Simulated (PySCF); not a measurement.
# UMP2/6-311G(d,p) run of C2HF2 (SMILES F/[C]=C\F)

What is the vertical ionisation energy of C2HF2 at UMP2/6-311G**? Input form: a Python script.

Program for the calculation: PySCF 2.14.0.

### 1 The system as given

The species is C2HF2 (5 atoms), meant as a doublet with charge 0. SMILES: `F/[C]=C\F`. Geometry: relaxed at PBE0-D4/def2-TZVP.

Bond lengths: F1–C2 1.295 Å, C2–C3 1.313 Å, C3–F4 1.341 Å, C3–H5 1.080 Å. Angles: F1–C2–C3 131.7°, C2–C3–F4 122.5°, C2–C3–H5 122.5°, F4–C3–H5 115.0°.

### 2 The energy at UMP2/6-311G(d,p)

run.py

```python
from pyscf import gto, mp

mol = gto.Mole()
mol.atom = '''
F     -1.983079     0.899510    -2.808511
C     -0.196532    -0.340718    -1.687903
C      0.593563    -0.330891     0.663861
F     -0.457314     1.133080     2.446628
H      2.137469    -1.500254     1.307690
'''
mol.spin = 1
mol.unit = 'bohr'
mol.basis = '6-311g**'
mol.max_memory = 1860
mol.verbose = 4
mol.build()

mf = mol.UHF()
mf.conv_tol = 1e-10
mf.kernel()
if not mf.converged:
    mf = mf.newton().run(mf.mo_coeff, mf.mo_occ)

pt = mp.MP2(mf, frozen=4).run()
etot = pt.e_tot
print(f'total energy: {etot:.8f} hartree')
```

Run with:

```bash
$ OMP_NUM_THREADS=1 python run.py
```

The program printed:

```text
PySCF version 2.14.0

[... 113 lines left out ...]
converged SCF energy = -275.147597846729  <S^2> = 0.94731074  2S+1 = 2.1884339
[... 1 line left out ...]
******** <class 'pyscf.mp.ump2.UMP2'> ********
nocc = (np.int64(12), np.int64(11)), nmo = (74, 74)
frozen orbitals 4
E(UMP2) = -275.781538759044  E_corr = -0.633940912315242
E(SCS-UMP2) = -275.759126401275  E_corr = -0.611528554546138
E_corr(same-spin) = -0.172154469498637
E_corr(oppo-spin) = -0.461786442816605
total energy: -275.78153876 hartree
```

It took 2.5 s on 1 thread of Arm Neoverse V1, shared host; peak memory 0.18 GiB.

### 3 The singlet cation, same level

job.py

```python
from pyscf import gto, scf, mp

mol = gto.M(
    atom=[
    ('F', (-1.049400, 0.476000, -1.486200)),
    ('C', (-0.104000, -0.180300, -0.893200)),
    ('C', (0.314100, -0.175100, 0.351300)),
    ('F', (-0.242000, 0.599600, 1.294700)),
    ('H', (1.131100, -0.793900, 0.692000)),
],
    verbose=3,
    max_memory=1860,
    spin=0,
    charge=1,
    basis='6-311g**',
)

mf = scf.RHF(mol)
mf.conv_tol = 1e-10
mf.kernel()
if not mf.converged:
    mf = mf.newton().run(mf.mo_coeff, mf.mo_occ)

pt = mp.MP2(mf, frozen=4).run()
etot = pt.e_tot
print('Final energy', etot)
```

Run with:

```bash
$ OMP_NUM_THREADS=1 python job.py
```

The program printed:

```text
converged SCF energy = -274.723755583911
E(RMP2) = -275.382018815425  E_corr = -0.658263231514131
E(SCS-RMP2) = -275.363856554801  E_corr = -0.640100970890337
Final energy -275.38201881542466
```

It took 1.6 s on 1 thread of Arm Neoverse V1, shared host; peak memory 0.17 GiB.

### 4 What came out

Level: UMP2/6-311G**, 4 core orbitals frozen.

| quantity | value |
| --- | --- |
| doublet C2HF2: total energy | -275.78154 Eh |
| doublet C2HF2: dipole moment (Hartree–Fock density) | 1.93 D |
| doublet C2HF2: HOMO energy (Hartree–Fock orbitals) (highest over α and β) | -10.98 eV |
| doublet C2HF2: LUMO energy (Hartree–Fock orbitals) (lowest over α and β) | 2.31 eV |
| doublet C2HF2: correlation energy (4 core orbitals frozen) | -633.9 mEh |
| doublet C2HF2: ⟨S²⟩ of the reference determinant | 0.947 |
| singlet cation: total energy | -275.38202 Eh |
| singlet cation: HOMO energy (Hartree–Fock orbitals) | -19.81 eV |
| singlet cation: LUMO energy (Hartree–Fock orbitals) | -9.38 eV |
| singlet cation: HOMO–LUMO gap (Hartree–Fock orbitals) | 10.42 eV |
| singlet cation: correlation energy (4 core orbitals frozen) | -658.3 mEh |
| vertical ionisation energy (to the singlet cation) | 10.871 eV |

**Reading.** Removing an electron at fixed nuclei costs 10.87 eV (251 kcal/mol). Only the singlet of the ionised species was computed; a triplet could lie lower. ⟨S²⟩ (doublet C2HF2) is 0.95 where a pure doublet has 0.75: the reference is spin-contaminated. Mulliken charges (doublet C2HF2) of the mean-field density run from -0.29 on F4 to +0.22 on C2. Mulliken charges (singlet cation) of the mean-field density run from -0.14 on F4 to +0.55 on C2.
